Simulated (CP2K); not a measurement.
# CH4N2S (thiourea): AM1

Aim: the vertical ionisation energy of CH4N2S (thiourea) at AM1, from 2 runs. 

The results are computed with CP2K 2026.2.

3 further runs of the same task are left out: 3 that didn't finish.

## (1) The molecule

CH4N2S: 8 atoms, total charge 0, spin state singlet. SMILES: `NC(N)=S`. Geometry: relaxed at PBE0-D4/def2-TZVP. This is one conformer, not always the lowest.

Bond lengths: N1–C2 1.355 Å, C2–N3 1.355 Å, C2–S4 1.656 Å, N1–H5 1.004 Å, N1–H6 1.007 Å, N3–H7 1.004 Å, N3–H8 1.007 Å. Angles: N1–C2–N3 114.9°, N1–C2–S4 122.5°, N3–C2–S4 122.5°, C2–N1–H5 115.6°, C2–N1–H6 120.3°, C2–N3–H7 115.6°, C2–N3–H8 120.2°, H5–N1–H6 117.2°, H7–N3–H8 117.1°.

## (2) A single-point energy at AM1

Input file molecule.pdb:

```
HETATM    1 N    MOL A   1       0.139   1.125  -0.315  1.00  0.00           N
HETATM    2 C    MOL A   1      -0.211  -0.184  -0.350  1.00  0.00           C
HETATM    3 N    MOL A   1       0.125  -0.895   0.753  1.00  0.00           N
HETATM    4 S    MOL A   1      -0.992  -0.862  -1.643  1.00  0.00           S
HETATM    5 H    MOL A   1      -0.222   1.691  -1.062  1.00  0.00           H
HETATM    6 H    MOL A   1       0.310   1.581   0.566  1.00  0.00           H
HETATM    7 H    MOL A   1      -0.005  -1.888   0.686  1.00  0.00           H
HETATM    8 H    MOL A   1       0.856  -0.568   1.364  1.00  0.00           H
END
```

Input file job.inp:

```
&GLOBAL
   PROJECT job
   RUN_TYPE ENERGY
   PRINT_LEVEL MEDIUM
&END GLOBAL
&FORCE_EVAL
   METHOD QS
   &DFT
      &QS
         METHOD AM1
         EPS_DEFAULT 1.0E-10
         &SE
            &COULOMB
               CUTOFF [angstrom] 50
               RC_RANGE [angstrom] 0
            &END COULOMB
            &EXCHANGE
               CUTOFF [angstrom] 50
               RC_RANGE [angstrom] 0
            &END EXCHANGE
         &END SE
      &END QS
      &POISSON
         PERIODIC NONE
         POISSON_SOLVER ANALYTIC
      &END POISSON
      &SCF
         SCF_GUESS ATOMIC
         EPS_SCF 1.0E-07
         MAX_SCF 100
         ADDED_MOS 2
         &DIAGONALIZATION
            ALGORITHM STANDARD
         &END DIAGONALIZATION
         &MIXING
            METHOD DIRECT_P_MIXING
            ALPHA 0.4
         &END MIXING
      &END SCF
      &PRINT
         &MOMENTS
            PERIODIC F
            REFERENCE COM
            MAX_MOMENT 1
         &END MOMENTS
         &MO ON
            ENERGIES T
            OCCUPATION_NUMBERS T
            NDIGITS 6
            &EACH
               QS_SCF 0
            &END EACH
            ADD_LAST NUMERIC
         &END MO
         &HIRSHFELD OFF
         &END HIRSHFELD
      &END PRINT
   &END DFT
   &SUBSYS
      &CELL
         ABC 9.8 11.6 11
         PERIODIC NONE
      &END CELL
      &TOPOLOGY
         COORD_FILE_NAME molecule.pdb
         COORD_FILE_FORMAT PDB
         CONN_FILE_FORMAT OFF
         &CENTER_COORDINATES
         &END CENTER_COORDINATES
      &END TOPOLOGY
   &END SUBSYS
&END FORCE_EVAL
```

The run is started by

```bash
OMP_NUM_THREADS=1 cp2k.psmp job.inp > job.out
```

The program printed:

```text
CP2K| version string:                                       CP2K version 2026.2
[...]
 GLOBAL| Method name                                                        CP2K
[...]
 GLOBAL| Run type                                                         ENERGY
[...]
                             - Atoms:                                          8
[...]
                             - Spherical basis functions:                     20
[...]
 Number of electrons:                                                         24
[...]
     1 P_Mix/Diag. 0.40E+00    0.0     0.79306698       -23.0913055174 -2.31E+01
[...]
    23 DIIS/Diag.  0.39E-07    0.0     0.00000010       -29.0874691969 -2.84E-14
  *** SCF run converged in    23 steps ***
  Core-core repulsion energy [eV]:                           1511.23788522910831
  Core Hamiltonian energy [eV]:                             -1289.05315788052030
  Two-electron integral energy [eV]:                        -2027.39003416107244
  Electronic energy [eV]:                                   -2302.74817496105652
  Total energy [eV]:                                         -791.51028973194821
  Atomic reference energy [eV]:                               792.07676078161967
  Heat of formation [kcal/mol]:                                13.06313377132481
[...]
 SE_DIPOLE| Moment [Debye]         -2.64417527      -2.29228899      -4.37489280
 SE_DIPOLE| Derivative [a.u.]       0.00000000       0.00000000       0.00000000
 ENERGY| Total FORCE_EVAL ( QS ) energy [hartree]            -29.087469196875929
[...]
```

Run time: 0.22 s. Hardware: 1 thread of Arm Neoverse V2, shared host.

## (3) The doublet cation

molecule.pdb is that of step 2.

Input file gas.inp:

```
&GLOBAL
   PROJECT gas
   RUN_TYPE ENERGY
   PRINT_LEVEL MEDIUM
&END GLOBAL

&FORCE_EVAL
   METHOD Quickstep
   &DFT
      CHARGE 1
      MULTIPLICITY 2
      UKS T
      # Quickstep
      &QS
         METHOD AM1
         EPS_DEFAULT 1.0E-10
         &SE
            &COULOMB
               CUTOFF [angstrom] 50
               RC_RANGE [angstrom] 0
            &END COULOMB
            &EXCHANGE
               CUTOFF [angstrom] 50
               RC_RANGE [angstrom] 0
            &END EXCHANGE
         &END SE
      &END QS
      # isolated system
      &POISSON
         PERIODIC NONE
         POISSON_SOLVER ANALYTIC
      &END POISSON
      &SCF
         SCF_GUESS ATOMIC
         EPS_SCF 1.0E-07
         MAX_SCF 100
         ADDED_MOS 2
         &DIAGONALIZATION
            ALGORITHM STANDARD
         &END DIAGONALIZATION
         &MIXING
            METHOD DIRECT_P_MIXING
            ALPHA 0.4
         &END MIXING
      &END SCF
      &PRINT
         &MOMENTS
            PERIODIC F
            REFERENCE COM
            MAX_MOMENT 1
         &END MOMENTS
         &MO ON
            ENERGIES T
            OCCUPATION_NUMBERS T
            NDIGITS 6
            &EACH
               QS_SCF 0
            &END EACH
            ADD_LAST NUMERIC
         &END MO
         &HIRSHFELD OFF
         &END HIRSHFELD
      &END PRINT
   &END DFT
   # structure
   &SUBSYS
      # vacuum box
      &CELL
         ABC 9.8 11.6 11
         PERIODIC NONE
      &END CELL
      &TOPOLOGY
         COORD_FILE_NAME molecule.pdb
         COORD_FILE_FORMAT PDB
         CONN_FILE_FORMAT OFF
         &CENTER_COORDINATES
         &END CENTER_COORDINATES
      &END TOPOLOGY
   &END SUBSYS
&END FORCE_EVAL
```

The run is started by

```bash
OMP_NUM_THREADS=1 cp2k.psmp -i gas.inp -o gas.out
```

The program printed:

```text
CP2K| version string:                                       CP2K version 2026.2
[...]
 GLOBAL| Method name                                                        CP2K
[...]
 GLOBAL| Run type                                                         ENERGY
[...]
                             - Atoms:                                          8
[...]
                             - Spherical basis functions:                     20
[...]
 Number of electrons:                                                         12
[...]
     1 P_Mix/Diag. 0.40E+00    0.0     0.43600539       -22.6153261501 -2.26E+01
[...]
    52 DIIS/Diag.  0.80E-07    0.0     0.00000010       -28.7885010892 -2.06E-13
  *** SCF run converged in    52 steps ***
  Core-core repulsion energy [eV]:                           1511.23788522910831
  Core Hamiltonian energy [eV]:                             -1243.89725004954425
  Two-electron integral energy [eV]:                        -2101.43117794602631
  Electronic energy [eV]:                                   -2294.61283902255718
  Total energy [eV]:                                         -783.37495379344909
  Atomic reference energy [eV]:                               792.07676078161967
  Heat of formation [kcal/mol]:                               200.66845217358500
[...]
 SE_DIPOLE| Moment [Debye]         -0.96319972      -0.83187654      -1.59112286
 SE_DIPOLE| Derivative [a.u.]       0.00000000       0.00000000       0.00000000
 ENERGY| Total FORCE_EVAL ( QS ) energy [hartree]            -28.788501089212453
[...]
```

Run time: 0.3 s. Hardware: 1 thread of Arm Neoverse V2, shared host.

## (4) Results

Level: AM1.

| quantity | value |
| --- | --- |
| singlet CH4N2S: total energy | -29.08747 Eh |
| singlet CH4N2S: dipole moment | 5.60 D |
| singlet CH4N2S: HOMO energy | -8.52 eV |
| singlet CH4N2S: LUMO energy | 0.15 eV |
| singlet CH4N2S: HOMO–LUMO gap | 8.67 eV |
| singlet CH4N2S: heat of formation | 13.1 kcal/mol |
| doublet cation: total energy | -28.78850 Eh |
| doublet cation: HOMO energy (highest over α and β) | -14.49 eV |
| doublet cation: LUMO energy (lowest over α and β) | -7.81 eV |
| doublet cation: heat of formation | 200.7 kcal/mol |
| vertical ionisation energy (to the doublet cation) | 8.135 eV |

In words: Removing an electron at fixed nuclei costs 8.14 eV (188 kcal/mol).
